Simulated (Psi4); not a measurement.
**DSD-PBEP86/cc-pVTZ (density fitting for correlation) run of HF (hydrogen fluoride)**

What is the energy change on altering one bond length of HF (hydrogen fluoride) at DSD-PBEP86/cc-pVTZ (density fitting for correlation)? 

The calculation is run with Psi4 1.11.

1 further run of the same task is left out (set aside as unsound or not needed).

## Step 1: The structure to begin with

HF: 2 atoms, total charge 0, spin state singlet. As SMILES, `F`. The coordinates come from a PBE0-D4/def2-TZVP relaxation.

Bond lengths: F1–H2 0.920 Å.

## Step 2: A single-point energy at DSD-PBEP86/cc-pVTZ (density fitting for correlation)

The input, fh.xyz:

```xyz
2
FH
F     -0.390000     0.144600    -0.196400
H      0.390000    -0.144600     0.196400
```

The input, fh_ase.py:

```python
import numpy as np
from ase.calculators.psi4 import Psi4
from ase.io import read

a = read('fh.xyz')
calc = Psi4(atoms=a, method='dsd-pbep86', basis='cc-pVTZ', memory='1600MB', num_threads=1, charge=0, multiplicity=1, label='calc')
calc.psi4.set_options({'puream': True, 'e_convergence': 1e-09, 'd_convergence': 1e-08, 'scf_type': 'pk', 'dft_radial_points': 99, 'dft_spherical_points': 590, 'num_frozen_docc': 1})
a.calc = calc

print(f'energy: {a.get_potential_energy():.6f} eV')
```

Started as:

```sh
python fh_ase.py
```

calc.dat:

```text
[...]
  Running in c1 symmetry.
[...]
  Nuclear repulsion =    5.176952311050555
[...]
  Multiplicity = 1
[...]
  Nalpha       = 5
  Nbeta        = 5
[...]
    Number of basis functions: 44
[...]
   @RKS iter   1:  -100.17657258762907   -3.27938e-01   8.02210e-03 ADIIS/DIIS
[...]
   @RKS iter   9:  -100.21747777423127   -2.84217e-14   1.31103e-09 DIIS
[...]
    Orbital Energies [Eh]
    ---------------------
    Doubly Occupied:
       1A    -25.719637     2A     -1.458742     3A     -0.687955
       4A     -0.563830     5A     -0.563830
[...]
  @RKS Final Energy:  -100.21747777423127
   => Energetics <=
    Nuclear Repulsion Energy =              5.1769523110505551
    One-Electron Energy =                -150.6040467692358220
    Two-Electron Energy =                  48.2898100269806605
    DFT Exchange-Correlation Energy =      -3.0801933430266457
    Empirical Dispersion Energy =           0.0000000000000000
    VV10 Nonlocal Energy =                  0.0000000000000000
    Total Energy =                       -100.2174777742312699
[...]
 Multipole Moments:
 ------------------------------------------------------------------------------------
     Multipole            Electronic (a.u.)      Nuclear  (a.u.)        Total (a.u.)
 ------------------------------------------------------------------------------------
 L = 1.  Multiply by 2.5417464519 to convert [e a0] to [Debye]
 Dipole X            :         -0.0945920            0.7314574            0.6368654
 Dipole Y            :          0.0350718           -0.2712019           -0.2361301
 Dipole Z            :         -0.0476356            0.3683545            0.3207189
 Magnitude           :                                                    0.7511428
[...]
```

Standard output:

```text
energy: -2730.852715 eV
```

It took 3 s on 1 thread of Intel Xeon 6975P-C (Granite Rapids), shared host; peak memory 0.39 GiB.

## Step 3: The distorted shape

The input, input.inp:

```
memory 1600 MB

molecule {
  0 1
  F     -0.95816295     0.35525717    -0.48252078
  H      0.73699319    -0.27325440     0.37114221
  units au
  symmetry c1
  no_reorient
  no_com
}

set {
  basis                cc-pVTZ
  puream               true
  e_convergence        1e-09
  d_convergence        1e-08
  scf_type             pk
  dft_radial_points    99
  dft_spherical_points 590
  num_frozen_docc      1
}

energy_value, wavefunction = energy("dsd-pbep86", return_wfn=True)
print_variables()
```

Started as:

```sh
psi4 input.inp input.out -n 1
```

input.out:

```text
[...]
  Running in c1 symmetry.
[...]
  Nuclear repulsion =    4.501507338399884
[...]
  Multiplicity = 1
[...]
  Nalpha       = 5
  Nbeta        = 5
[...]
    Number of basis functions: 44
[...]
   @RKS iter   1:  -100.14745575774725   -3.81009e-01   8.29440e-03 ADIIS/DIIS
[...]
   @RKS iter   9:  -100.19717993697429   -8.66862e-13   1.97243e-09 DIIS
[...]
    Orbital Energies [Eh]
    ---------------------
    Doubly Occupied:
       1A    -25.720423     2A     -1.419420     3A     -0.642749
       4A     -0.551089     5A     -0.551089
[...]
  @RKS Final Energy:  -100.19717993697429
   => Energetics <=
    Nuclear Repulsion Energy =              4.5015073383998843
    One-Electron Energy =                -149.4426992038133335
    Two-Electron Energy =                  47.8071375392946081
    DFT Exchange-Correlation Energy =      -3.0631256108554519
    Empirical Dispersion Energy =           0.0000000000000000
    VV10 Nonlocal Energy =                  0.0000000000000000
    Total Energy =                       -100.1971799369742939
[...]
 Multipole Moments:
 ------------------------------------------------------------------------------------
     Multipole            Electronic (a.u.)      Nuclear  (a.u.)        Total (a.u.)
 ------------------------------------------------------------------------------------
 L = 1.  Multiply by 2.5417464519 to convert [e a0] to [Debye]
 Dipole X            :          8.6074709           -7.8864734            0.7209975
 Dipole Y            :         -3.1913837            2.9240601           -0.2673236
 Dipole Z            :          4.3346316           -3.9715448            0.3630868
 Magnitude           :                                                    0.8503713
[...]
```

It took 2.9 s on 1 thread of Intel Xeon 6975P-C (Granite Rapids), shared host; peak memory 0.38 GiB.

## Step 4: Summary of results

At DSD-PBEP86/cc-pVTZ (density fitting for correlation), 1 core orbital frozen:

| quantity | value |
| --- | --- |
| first shape: total energy | -100.35699 Eh |
| first shape: HOMO energy (SCF part's orbitals) | -15.34 eV |
| first shape: LUMO energy (SCF part's orbitals) | 2.85 eV |
| first shape: HOMO–LUMO gap (SCF part's orbitals) | 18.20 eV |
| distorted shape: total energy | -100.34077 Eh |
| distorted shape: HOMO energy (SCF part's orbitals) | -15.00 eV |
| distorted shape: LUMO energy (SCF part's orbitals) | 2.00 eV |
| distorted shape: HOMO–LUMO gap (SCF part's orbitals) | 17.00 eV |
| energy change with the F1–H2 bond stretched from 0.920 to 1.058 Å | 0.441 eV |

What this shows: With the F1–H2 bond stretched from 0.920 to 1.058 Å the energy rises by 0.44 eV (42.6 kJ/mol). The first shape isn't relaxed at this level, so the change isn't measured from a minimum.
